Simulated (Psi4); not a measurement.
# C3H5N (SMILES [C-]#[N+]CC) at M06-2X/def2-SVP (sweep point 2)

Aim: the vertical electron affinity of C3H5N at M06-2X/def2-SVP (sweep point 2), from 2 runs. The job is set up through a Python script.

The calculation is run with Psi4 1.11.

1 further run of the same task is left out (it didn't finish).

**1. The molecule**

C3H5N: 9 atoms, total charge 0, spin state singlet. SMILES: `[C-]#[N+]CC`. The coordinates come from a PBE0-D4/def2-TZVP relaxation.

Bond lengths: C1–N2 1.165 Å, N2–C3 1.417 Å, C3–C4 1.518 Å, C3–H5 1.093 Å, C3–H6 1.093 Å, C4–H7 1.091 Å, C4–H8 1.091 Å, C4–H9 1.091 Å. Some angles: C1–N2–C3 178.6°, N2–C3–C4 111.8°, N2–C3–H5 108.0°, N2–C3–H6 108.0°, C4–C3–H5 110.8°, C4–C3–H6 110.8°, C3–C4–H7 110.8°, C3–C4–H8 110.8°, C3–C4–H9 109.7°, H5–C3–H6 107.3°.

**2. The energy at M06-2X/def2-SVP (sweep point 2)**

job.py reads:

```python
import psi4

psi4.set_memory(1600000000)
psi4.set_num_threads(1)
psi4.set_output_file('run.log', False)

mol = psi4.geometry("""
0 1
C      2.32937091     0.08830690    -4.28221388
N      1.62323695     0.47910226    -2.23480901
C      0.72217774     0.90723862     0.24938716
C     -1.36937114    -0.92458630     0.95325345
H      2.32026243     0.72988782     1.54611722
H      0.05533118     2.85928791     0.35757398
H     -0.69609952    -2.87064516     0.86543787
H     -2.97170771    -0.73121063    -0.32866117
H     -2.01316304    -0.53736252     2.87387659
units bohr
symmetry c1
""")

psi4.set_options({
    'puream': True,
    'scf_type': 'pk',
    'dft_radial_points': 99,
    'dft_spherical_points': 590,
})

energy_value = psi4.energy("m06-2x/def2-SVP", molecule=mol)
print(f'm06-2x/def2-SVP energy: {energy_value:.10f} Eh')
```

Started as:

```
$ python job.py
```

run.log, shortened:

```text
[...]
  Running in c1 symmetry.
[...]
  Nuclear repulsion =  105.715644705190613
[...]
  Multiplicity = 1
[...]
  Nalpha       = 15
  Nbeta        = 15
[...]
    Number of basis functions: 81
[...]
   @RKS iter   1:  -171.67800167052573   -4.98648e-01   6.37863e-03 ADIIS/DIIS
[...]
   @RKS iter   8:  -171.82213912128950   -4.04165e-08   9.26294e-07 DIIS
[...]
    Orbital Energies [Eh]
    ---------------------
    Doubly Occupied:
       1A    -14.790541     2A    -10.624871     3A    -10.578928
       4A    -10.568762     5A     -1.053974     6A     -0.892181
       7A     -0.766451     8A     -0.621677     9A     -0.571168
      10A     -0.518608    11A     -0.469235    12A     -0.462513
      13A     -0.398912    14A     -0.395065    15A     -0.359608
[...]
  @RKS Final Energy:  -171.82213912128950
   => Energetics <=
    Nuclear Repulsion Energy =            105.7156447051906127
    One-Electron Energy =                -439.0912378474444040
    Two-Electron Energy =                 173.5496529362048932
    DFT Exchange-Correlation Energy =     -11.9961989152405586
    Empirical Dispersion Energy =           0.0000000000000000
    VV10 Nonlocal Energy =                  0.0000000000000000
    Total Energy =                       -171.8221391212894957
[...]
 Multipole Moments:
 ------------------------------------------------------------------------------------
     Multipole            Electronic (a.u.)      Nuclear  (a.u.)        Total (a.u.)
 ------------------------------------------------------------------------------------
 L = 1.  Multiply by 2.5417464519 to convert [e a0] to [Debye]
 Dipole X            :          2.8583241           -3.4250241           -0.5667001
 Dipole Y            :          0.7794880           -0.5891335            0.1903545
 Dipole Z            :         -4.0509264            5.4722932            1.4213667
 Magnitude           :                                                    1.5419686
[...]
```

Standard output:

```text
m06-2x/def2-SVP energy: -171.8221391213 Eh
```

It took 44 s on 1 thread of Intel Xeon at 2.70GHz, shared host; peak memory 0.97 GiB.

**3. The doublet anion, same level**

c3h5n.py reads:

```python
import psi4

psi4.set_memory('1600 MB')
psi4.set_num_threads(1)
psi4.set_output_file('run.log', False)

geom = psi4.geometry("""
-1 2
C      2.32937091     0.08830690    -4.28221388
N      1.62323695     0.47910226    -2.23480901
C      0.72217774     0.90723862     0.24938716
C     -1.36937114    -0.92458630     0.95325345
H      2.32026243     0.72988782     1.54611722
H      0.05533118     2.85928791     0.35757398
H     -0.69609952    -2.87064516     0.86543787
H     -2.97170771    -0.73121063    -0.32866117
H     -2.01316304    -0.53736252     2.87387659
units au
symmetry c1
""")

psi4.set_options(dict(reference='uks', puream=True, scf_type='pk', dft_radial_points=99, dft_spherical_points=590, maxiter=100))

e_tot, wfn = psi4.energy("m06-2x/def2-SVP", return_wfn=True)
print(f'total energy {e_tot:.8f} hartree = {e_tot * 27.211386:.5f} eV')
```

Started as:

```
$ python c3h5n.py
```

run.log, shortened:

```text
[...]
  Running in c1 symmetry.
[...]
  Nuclear repulsion =  105.715644705190613
[...]
  Multiplicity = 2
[...]
  Nalpha       = 16
  Nbeta        = 15
[...]
    Number of basis functions: 81
[...]
   @UKS iter   1:  -171.38891117135961   -2.09558e-01   8.67049e-03 DIIS/ADIIS
[...]
   @UKS iter  14:  -171.71236353219592   -1.95870e-07   9.39093e-07 DIIS
[...]
   @S^2 Observed:                7.513515795E-01
[...]
    Orbital Energies [Eh]
    ---------------------
    Alpha Occupied:
       1A    -14.592404     2A    -10.412167     3A    -10.368890
       4A    -10.367771     5A     -0.851894     6A     -0.689474
       7A     -0.567541     8A     -0.416235     9A     -0.367201
      10A     -0.319349    11A     -0.270218    12A     -0.266652
      13A     -0.202220    14A     -0.195052    15A     -0.175613
      16A      0.140255
    Alpha Virtual:
      17A      0.260448    18A      0.263398    19A      0.286423
      20A      0.310133    21A      0.318359    22A      0.357584
      23A      0.413426    24A      0.438521    25A      0.501077
[...]
  @UKS Final Energy:  -171.71236353219592
   => Energetics <=
    Nuclear Repulsion Energy =            105.7156447051906127
    One-Electron Energy =                -445.0010204700880649
    Two-Electron Energy =                 179.6758548439998151
    DFT Exchange-Correlation Energy =     -12.1028426112982430
    Empirical Dispersion Energy =           0.0000000000000000
    VV10 Nonlocal Energy =                  0.0000000000000000
    Total Energy =                       -171.7123635321959227
[...]
 Multipole Moments:
 ------------------------------------------------------------------------------------
     Multipole            Electronic (a.u.)      Nuclear  (a.u.)        Total (a.u.)
 ------------------------------------------------------------------------------------
 L = 1.  Multiply by 2.5417464519 to convert [e a0] to [Debye]
 Dipole X            :          3.3200954           -3.4250241           -0.1049287
 Dipole Y            :          0.4713337           -0.5891335           -0.1177997
 Dipole Z            :         -5.4811037            5.4722932           -0.0088106
 Magnitude           :                                                    0.1580014
[...]
```

On the terminal:

```text
total energy -171.71236353 hartree = -4672.53141 eV
```

Run time: 1.8 min. Hardware: 1 thread of Intel Xeon at 2.70GHz, shared host; peak memory 0.97 GiB.

**4. Outcome**

At M06-2X/def2-SVP (sweep point 2):

| quantity | value |
| --- | --- |
| singlet C3H5N: total energy | -171.82214 Eh |
| singlet C3H5N: dipole moment | 3.92 D |
| singlet C3H5N: HOMO energy | -9.79 eV |
| singlet C3H5N: LUMO energy | 1.95 eV |
| singlet C3H5N: HOMO–LUMO gap | 11.74 eV |
| doublet anion: total energy | -171.71236 Eh |
| doublet anion: HOMO energy (highest over α and β) | 3.82 eV |
| doublet anion: LUMO energy (lowest over α and β) | 6.00 eV |
| doublet anion: ⟨S²⟩ | 0.751 |
| vertical electron affinity (to the doublet anion) | -2.987 eV |

The anion lies 2.99 eV (69 kcal/mol) above the neutral: the electron isn't bound at this level, and such a value depends on the basis. Without diffuse functions anions come out too high. The HOMO (doublet anion) lies at positive energy, 3.82 eV; only total energies tell whether the electron is bound.
